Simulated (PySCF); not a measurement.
Homolysis of single bonds, series HS-X. All species are isolated molecules in the gas phase. One relaxed conformer stands for each flexible species; it need not be the lowest. Strings in code marks are SMILES.

Level of theory: B3LYP-D3(BJ)/def2-TZVP in PySCF. B3LYP has the VWN-RPA correlation part, as in Gaussian. 

| species | highest occupied spin orbital (eV) |
|---|---|
| whole molecule (`CS`) | – |
| radical fragment (`[CH3]`) | -6.45 |
| whole molecule (`SC(C)C` (C–C–S–H torsion 56°)) | – |
| whole molecule (`OS` (H–O–S–H torsion 91°)) | – |
| radical fragment (`[OH]`) | -8.84 |
| whole molecule (`SOC` (C–O–S–H torsion 82°)) | – |
| radical fragment (`[O]S`) | -7.11 |
| whole molecule (`CC(=O)S` (O–C–S–H torsion 180°)) | – |
| radical fragment (`O=[C]S` (O–C–S–H torsion 180°)) | -6.23 |
| radical fragment (`CO[C]=O` (C–O–C–O torsion 0°)) | ___ |
| radical fragment (`[SiH3]`) | -6.11 |
| radical fragment (`C[Si](C)C`) | -4.98 |

### Question
Some entries are withheld; supply them.

### Answer

- radical fragment (`CO[C]=O` (C–O–C–O torsion 0°)), highest occupied spin orbital (eV): -6.54
